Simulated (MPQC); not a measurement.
# AlH (SMILES [AlH]) at UBP86/cc-pVDZ

What is the energy change on altering one bond length of AlH at UBP86/cc-pVDZ? 

The results are computed with MPQC 2.3.1.

## (1) The molecule

AlH: 2 atoms, total charge 0, spin state singlet. SMILES: `[AlH]`. The shape comes from GFN2-xTB, which is rough for such elements, and wasn't checked as a minimum.

Bond lengths: Al1–H2 1.613 Å.

## (2) Energy and gradient at UBP86/cc-pVDZ

Input file input.in:

```
% UKS/cc-pVDZ
molecule: (angstrom)
  Al     0.000000     0.000000     0.000000
  H      0.000000     0.000000     1.613470
basis: cc-pVDZ
memory: 1000000000
symmetry: auto
checkpoint: no
multiplicity: 1
gradient: yes
method: UKS (xc = BP86 grid = xfine)
```

Started as:

```console
mpqc input.in > input.out
```

Log:

```text
MPQC: Massively Parallel Quantum Chemistry
                                   Version 2.3.1

  Using IntegralV3 by default for molecular integrals evaluation

  Molecule: setting point group to c2v

      USCF::init: total charge = 0

      Starting from core Hamiltonian guess

      Using symmetric orthogonalization.
      n(basis):             6     0     2     2
      Maximum orthogonalization residual = 1.6525
      Minimum orthogonalization residual = 0.405311
      alpha = [ 5 0 1 1 ]
      beta  = [ 5 0 1 1 ]

  USCF::init: total charge = 0

  Projecting guess wavefunction into the present basis set

      SCF::compute: energy accuracy = 1.0000000e-06

      nuclear repulsion energy =    4.2636703732

[... 1 line left out ...]
      iter     1 energy = -239.2467886168 delta = 7.20146e-01
[... 6 lines left out ...]
      iter     8 energy = -239.4975755256 delta = 6.91107e-05
[... 45 lines left out ...]
  iter     1 energy = -242.8493488080 delta = 3.06331e-01
[... 6 lines left out ...]
  Integrated electron density error = 0.000004091027
[... 6 lines left out ...]
  iter     8 energy = -242.9909013537 delta = 1.49293e-04
[... 6 lines left out ...]
  Integrated electron density error = -0.000000002937
[... 6 lines left out ...]
  iter    15 energy = -242.9908926322 delta = 7.24612e-07
  Integrated electron density error = -0.000000002806
[... 1 line left out ...]
  Integrated electron density error = -0.000000002804
[... 1 line left out ...]
  Integrated electron density error = -0.000000002803
[... 1 line left out ...]
  Integrated electron density error = -0.000000002802
[... 1 line left out ...]
  Integrated electron density error = -0.000000002802
[... 9 lines left out ...]
  Integrated electron density error = -0.000000004078
[... 5 lines left out ...]
  Gradient of the MolecularEnergy:
[... 42 lines left out ...]
    UnrestrictedSCF Parameters:
      charge = 0.0000000000
      nalpha = 7
      nbeta = 7
      alpha = [ 5 0 1 1 ]
      beta  = [ 5 0 1 1 ]

    Functional:
      Standard Density Functional: BP86
      Sum of Functionals:
        +0.0000000000000000 Hartree-Fock Exchange
        +1.0000000000000000
          Object of type SlaterXFunctional
        +1.0000000000000000
          Object of type Becke88XFunctional
        +1.0000000000000000
          Object of type P86CFunctional
        +1.0000000000000000
          Object of type PZ81LCFunctional
    Integrator:
      RadialAngularIntegrator:
        Pruned xfine grid employed
                               CPU Wall
mpqc:                         3.09 3.13
  NAO:                        0.00 0.00
  calc:                       3.08 3.11
    compute gradient:         0.54 0.54
      nuc rep:                0.00 0.00
      one electron gradient:  0.00 0.00
      overlap gradient:       0.00 0.00
      two electron gradient:  0.54 0.54
        grad:                 0.54 0.54
          integrate:          0.44 0.44
          two-body:           0.08 0.08
[... 11 lines of this table left out ...]
      fock:                   0.00 0.00
```

Wall time 3.3 s (1 thread of Intel Xeon 6975P-C (Granite Rapids), shared host).

## (3) The distorted shape

Input file mol.in:

```
% UKS/cc-pVDZ
basis: cc-pVDZ
molecule: (angstrom)
  Al     0.000000     0.000000     0.080670
  H      0.000000     0.000000     1.613470
multiplicity: 1
symmetry: auto
memory: 1000000000
checkpoint: no
gradient: yes
method: UKS (xc = BP86 grid = xfine)
optimize: no
```

Started as:

```console
mpqc -o mol.out mol.in
```

Log, shortened:

```text
MPQC: Massively Parallel Quantum Chemistry
[...]
      USCF::init: total charge = 0
[...]
      iter     1 energy = -239.2658478900 delta = 7.18074e-01
[...]
  Integrated electron density error = 0.000019491585
[... 6 lines left out ...]
[...]
  Integrated electron density error = -0.000000010754
[... 6 lines left out ...]
  iter    15 energy = -242.9868409551 delta = 6.58248e-07
[...]
  Integrated electron density error = -0.000000010604
[... 1 line left out ...]
  Integrated electron density error = -0.000000010604
[... 1 line left out ...]
  Integrated electron density error = -0.000000010604
[... 9 lines left out ...]
  Integrated electron density error = -0.000000011933
[... 5 lines left out ...]
  Gradient of the MolecularEnergy:
[... 42 lines left out ...]
    UnrestrictedSCF Parameters:
      charge = 0.0000000000
      nalpha = 7
      nbeta = 7
      alpha = [ 5 0 1 1 ]
      beta  = [ 5 0 1 1 ]
    Functional:
      Standard Density Functional: BP86
      Sum of Functionals:
        +0.0000000000000000 Hartree-Fock Exchange
[...]
```

It took 3.3 s on 1 thread of Intel Xeon 6975P-C (Granite Rapids), shared host.

## (4) What came out

At UBP86/cc-pVDZ:

```
                                                          quantity          value
                                         first shape: total energy  -242.99089 Eh
                             first shape: largest force on an atom     0.839 eV/Å
                                     distorted shape: total energy  -242.98684 Eh
                         distorted shape: largest force on an atom     1.948 eV/Å
energy change with the Al1–H2 bond shortened from 1.613 to 1.533 Å       0.110 eV
```

In words: With the Al1–H2 bond shortened from 1.613 to 1.533 Å the energy rises by 0.11 eV (2.5 kcal/mol). The first shape isn't relaxed at this level, so the change isn't measured from a minimum. The largest force (first shape) is 0.84 eV/Å: the shape isn't a stationary point for this species at this level.
